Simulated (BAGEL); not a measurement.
# CHF3 (trifluoromethane): a chain of runs

We compute a single-point energy (HF/cc-pVDZ), then the energy (NEVPT2(2,2)/cc-pVDZ), then a single-point energy (CASPT2(2,2)/cc-pVDZ) of CHF3 (trifluoromethane). 

Program for the calculation: BAGEL 1.2.2.

1 further run of the same task is left out (set aside as unsound or not needed).

### Step 1. The system as given

The species is CHF3 (5 atoms), meant as a singlet with charge 0. SMILES: `FC(F)F`. One bond was lengthened or shortened from a relaxed shape.

Bond lengths: F1–C2 1.331 Å, C2–F3 1.331 Å, C2–F4 1.331 Å, C2–H5 1.256 Å. Angles: F1–C2–F3 108.5°, F1–C2–F4 108.5°, F3–C2–F4 108.5°, F1–C2–H5 110.4°, F3–C2–H5 110.4°, F4–C2–H5 110.4°.

### Step 2. The energy at HF/cc-pVDZ (density fitting with svp-jkfit) (run 1)

job.json reads:

```json
{ "bagel": [

{
  "title": "molecule",
  "basis": "cc-pvdz.json",
  "df_basis": "svp-jkfit",
  "angstrom": "true",
  "geometry": [
    { "atom": "F", "xyz": [   -0.721866,   -0.483535,    1.060588 ] },
    { "atom": "C", "xyz": [   -0.033716,   -0.097475,   -0.011782 ] },
    { "atom": "F", "xyz": [    0.994134,   -0.927605,   -0.176072 ] },
    { "atom": "F", "xyz": [   -0.825786,   -0.188925,   -1.078022 ] },
    { "atom": "H", "xyz": [    0.374370,    1.082210,    0.130870 ] }
  ]
},
{
  "title": "hf"
},
{
  "title": "print",
  "file": "orbitals.molden",
  "orbitals": "true"
}

]}
```

The basis set cc-pVDZ is read from a file made from the Basis Set Exchange's data (not shown).

Run with:

```bash
$ BAGEL_NUM_THREADS=1 BAGEL job.json > job.out
```

Output:

```text
* using 1 threads per process

  ===============================================================
  ===============================================================

  *** Geometry ***

  { "atom" : "F", "xyz" : [     -1.364129,     -0.913749,      2.004221 ] },
  { "atom" : "C", "xyz" : [     -0.063714,     -0.184201,     -0.022265 ] },
  { "atom" : "F", "xyz" : [      1.878641,     -1.752919,     -0.332728 ] },
  { "atom" : "F", "xyz" : [     -1.560509,     -0.357017,     -2.037166 ] },
  { "atom" : "H", "xyz" : [      0.707457,      2.045081,      0.247308 ] },

  Number of auxiliary basis functions:      324

  Since a DF basis is specified, we compute 2- and 3-index integrals:
    o Being stored without compression. Storage requirement is 0.010 GB

  Number of basis functions:       61
  Number of electrons      :       34

    * METHOD: MOLECULE                             0.05

  *** RHF ***

  === Nuclear Repulsion ===
   133.1349206297

      * DIIS with orbital gradients will be used.

  === RHF iteration (cc-pvdz.json) ===
      0       -336.54959653          0.02262180           0.01
      1       -336.69581878          0.01530998           0.01
      2       -336.77207955          0.00125975           0.01
      3       -336.77331560          0.00023789           0.01
      4       -336.77335504          0.00007971           0.01
      5       -336.77336028          0.00001841           0.01
      6       -336.77336060          0.00000362           0.01
      7       -336.77336061          0.00000096           0.01
      8       -336.77336061          0.00000025           0.01
      9       -336.77336061          0.00000005           0.01
     10       -336.77336061          0.00000001           0.01
     11       -336.77336061          0.00000000           0.01
    * SCF iteration converged.

    * Permanent dipole moment:
           (   -0.223298,    -0.645465,    -0.078084) a.u.

    * METHOD: HF                                   0.14

    * METHOD: PRINT                                0.01

  ===============================================================
```

It took 0.34 s on 1 thread of AMD EPYC 9R45 (Zen 5), shared host; peak memory 0.15 GiB.

### Step 3. A single-point energy at NEVPT2(2,2)/cc-pVDZ (density fitting with svp-jkfit) (run 2)

input.json reads:

```json
{ "bagel" : [

{
  "title" : "molecule",
  "basis" : "cc-pvdz.json",
  "df_basis" : "svp-jkfit",
  "angstrom" : true,
  "geometry" : [
    { "atom" : "F", "xyz" : [   -0.721866,   -0.483535,    1.060588 ] },
    { "atom" : "C", "xyz" : [   -0.033716,   -0.097475,   -0.011782 ] },
    { "atom" : "F", "xyz" : [    0.994134,   -0.927605,   -0.176072 ] },
    { "atom" : "F", "xyz" : [   -0.825786,   -0.188925,   -1.078022 ] },
    { "atom" : "H", "xyz" : [    0.374370,    1.082210,    0.130870 ] }
  ]
},
{
  "title" : "hf"
},
{
  "title" : "nevpt2",
  "nstate" : 1,
  "nact" : 2,
  "nclosed" : 16,
  "active" : [9, 18],
  "maxiter" : 200,
  "natocc" : true,
  "ncore" : 4
},
{
  "title" : "print",
  "file" : "orbitals.molden",
  "orbitals" : true
}

]}
```

The basis set cc-pVDZ is read from a file made from the Basis Set Exchange's data (not shown).

Run with:

```bash
$ BAGEL_NUM_THREADS=1 BAGEL input.json > input.out
```

Output:

```text
* using 1 threads per process

  ===============================================================
  ===============================================================

  *** Geometry ***

  { "atom" : "F", "xyz" : [     -1.364129,     -0.913749,      2.004221 ] },
  { "atom" : "C", "xyz" : [     -0.063714,     -0.184201,     -0.022265 ] },
  { "atom" : "F", "xyz" : [      1.878641,     -1.752919,     -0.332728 ] },
  { "atom" : "F", "xyz" : [     -1.560509,     -0.357017,     -2.037166 ] },
  { "atom" : "H", "xyz" : [      0.707457,      2.045081,      0.247308 ] },

  Number of auxiliary basis functions:      324

  Since a DF basis is specified, we compute 2- and 3-index integrals:
    o Being stored without compression. Storage requirement is 0.010 GB

  Number of basis functions:       61
  Number of electrons      :       34

    * METHOD: MOLECULE                             0.05

  *** RHF ***

  === Nuclear Repulsion ===
   133.1349206297

      * DIIS with orbital gradients will be used.

  === RHF iteration (cc-pvdz.json) ===
      0       -336.54959653          0.02262180           0.01
      1       -336.69581878          0.01530998           0.01
      2       -336.77207955          0.00125975           0.01
      3       -336.77331560          0.00023789           0.01
      4       -336.77335504          0.00007971           0.01
      5       -336.77336028          0.00001841           0.01
      6       -336.77336060          0.00000362           0.01
      7       -336.77336061          0.00000096           0.01
      8       -336.77336061          0.00000025           0.01
      9       -336.77336061          0.00000005           0.01
     10       -336.77336061          0.00000001           0.01
     11       -336.77336061          0.00000000           0.01
    * SCF iteration converged.

    * Permanent dipole moment:
           (   -0.223298,    -0.645465,    -0.078084) a.u.

    * METHOD: HF                                   0.14

    * freezing 4 orbitals
  ---------------------------
      CASSCF calculation
  ---------------------------

    ==== Active orbitals : =====
         Orbital 9
         Orbital 18
    ============================

    * nstate   :      1
    * nclosed  :     16
    * nact     :      2
    * nvirt    :     43
  === CASSCF iteration (cc-pvdz.json) ===

    * Using the second-order algorithm

      0  0      -336.77368720     1.16e-04      0.00

      1  0      -336.78771127     1.63e-03      0.04

      2  0      -336.79531241     6.70e-04      0.04

      3  0      -336.79567531     7.81e-05      0.04

      4  0      -336.79567902     9.84e-06      0.04

      5  0      -336.79567907     1.14e-06      0.04

      6  0      -336.79567907     1.30e-07      0.04

      7  0      -336.79567907     1.48e-08      0.04

      8  0      -336.79567907     1.74e-09      0.03

    * Second-order optimization converged. *

     guess   0:   closed 1.                   open ..

  === FCI iteration ===

      0  0      -336.77300178     8.97e-02      0.00
      1  0      -336.79567477     9.69e-04      0.00
      2  0 *    -336.79567907     2.70e-16      0.00

     * ci vector, state   0, <S^2> = 0.0000
       2.     0.9921042774
       .2    -0.1254157195

  === DF-NEVPT2 calculation ===

    * 3-index integral transformation done
    * assembly done

      NEVPT2 correlation energy:   -0.6708355902      0.05

          (+0)     -0.6193702132
          (+0)'    -0.0114584588
          (+1)     -0.0107404050
          (+1)'    -0.0000000000
          (+2)     -0.0001440031
          (-1)     -0.0205816189
          (-1)'     0.0000000000
          (-2)     -0.0085408912

      NEVPT2 total energy:       -337.4665146589

    * METHOD: NEVPT2                               0.41

    * METHOD: PRINT                                0.01

  ===============================================================
```

Wall time 0.76 s (1 thread of AMD EPYC 9R45 (Zen 5), shared host); peak memory 0.15 GiB.

### Step 4. A single-point energy at CASPT2(2,2)/cc-pVDZ (density fitting with svp-jkfit) (run 3)

calc.json reads:

```json
{ "bagel": [

{
  "title": "molecule",
  "basis": "cc-pvdz.json",
  "df_basis": "svp-jkfit",
  "angstrom": true,
  "geometry": [
    { "atom": "F", "xyz": [   -0.721866,   -0.483535,    1.060588 ] },
    { "atom": "C", "xyz": [   -0.033716,   -0.097475,   -0.011782 ] },
    { "atom": "F", "xyz": [    0.994134,   -0.927605,   -0.176072 ] },
    { "atom": "F", "xyz": [   -0.825786,   -0.188925,   -1.078022 ] },
    { "atom": "H", "xyz": [    0.374370,    1.082210,    0.130870 ] }
  ]
},
{
  "title": "hf"
},
{
  "title": "casscf",
  "nstate": 1,
  "nact": 2,
  "nclosed": 16,
  "active": [9, 18],
  "maxiter": 200,
  "natocc": true
},
{
  "title": "print",
  "file": "orbitals.molden",
  "orbitals": true
},
{
  "title": "smith",
  "method": "caspt2",
  "ms": true,
  "xms": true,
  "sssr": true,
  "shift": 0.2,
  "shift_imag": true,
  "ncore": 4
}

]}
```

The basis set cc-pVDZ is read from a file made from the Basis Set Exchange's data (not shown).

Run with:

```bash
$ BAGEL_NUM_THREADS=1 BAGEL calc.json > calc.out
```

Output:

```text
* using 1 threads per process

  ===============================================================
  ===============================================================

  *** Geometry ***

  { "atom" : "F", "xyz" : [     -1.364129,     -0.913749,      2.004221 ] },
  { "atom" : "C", "xyz" : [     -0.063714,     -0.184201,     -0.022265 ] },
  { "atom" : "F", "xyz" : [      1.878641,     -1.752919,     -0.332728 ] },
  { "atom" : "F", "xyz" : [     -1.560509,     -0.357017,     -2.037166 ] },
  { "atom" : "H", "xyz" : [      0.707457,      2.045081,      0.247308 ] },

  Number of auxiliary basis functions:      324

  Since a DF basis is specified, we compute 2- and 3-index integrals:
    o Being stored without compression. Storage requirement is 0.010 GB

  Number of basis functions:       61
  Number of electrons      :       34

    * METHOD: MOLECULE                             0.05

  *** RHF ***

  === Nuclear Repulsion ===
   133.1349206297

      * DIIS with orbital gradients will be used.

[... 6 lines left out ...]
    * SCF iteration converged.
[... 1 line left out ...]
    * Permanent dipole moment:
[... 27 lines left out ...]
    * Second-order optimization converged. *
[... 9 lines left out ...]
     * ci vector, state   0, <S^2> = 0.0000
[... 16 lines left out ...]
    * Zeroth order energy : state  0       -1.2766577261
[... 3 lines left out ...]
      -------------------------------------------  CASPT2 iteration  ---------------------------------------------------
       #      aibj      arbs      arbi      airj      risj      airs      arst      rist         Etot      error   time
      ------------------------------------------------------------------------------------------------------------------

       0  -0.61977  -0.01038  -0.02158  -0.01145  -0.00020  -0.01007  -0.00000  -0.00000   -0.6734525  0.0016072   0.03
       1  -0.61997  -0.01046  -0.02164  -0.01163  -0.00021  -0.01025  -0.00000  -0.00000   -0.6741622  0.0002244   0.02
       2  -0.61998  -0.01046  -0.02164  -0.01163  -0.00021  -0.01025  -0.00000  -0.00000   -0.6741777  0.0000425   0.02
       3  -0.61998  -0.01046  -0.02164  -0.01163  -0.00021  -0.01025  -0.00000  -0.00000   -0.6741782  0.0000105   0.02
       4  -0.61998  -0.01046  -0.02164  -0.01163  -0.00021  -0.01025  -0.00000  -0.00000   -0.6741782  0.0000023   0.02
       5  -0.61998  -0.01046  -0.02164  -0.01163  -0.00021  -0.01025  -0.00000  -0.00000   -0.6741782  0.0000004   0.02

      ------------------------------------------------------------------------------------------------------------------

    * CASPT2 energy : state  0     -337.4712944475
        w/o shift correction       -337.4698572602
        reference weight              0.8745074778

    * METHOD: SMITH                                0.19

  ===============================================================
```

Wall time 0.88 s (1 thread of AMD EPYC 9R45 (Zen 5), shared host); peak memory 0.15 GiB.

### Step 5. Outcome

| quantity | value |
| --- | --- |
| run 1, HF/cc-pVDZ: total energy | -336.77336 Eh |
| run 1, HF/cc-pVDZ: dipole moment | 1.75 D |
| run 1, HF/cc-pVDZ: HOMO energy | -15.26 eV |
| run 1, HF/cc-pVDZ: LUMO energy | 4.76 eV |
| run 1, HF/cc-pVDZ: HOMO–LUMO gap | 20.02 eV |
| run 2, NEVPT2(2,2)/cc-pVDZ: total energy | -337.46651 Eh |
| run 3, CASPT2(2,2)/cc-pVDZ: total energy | -337.47129 Eh |
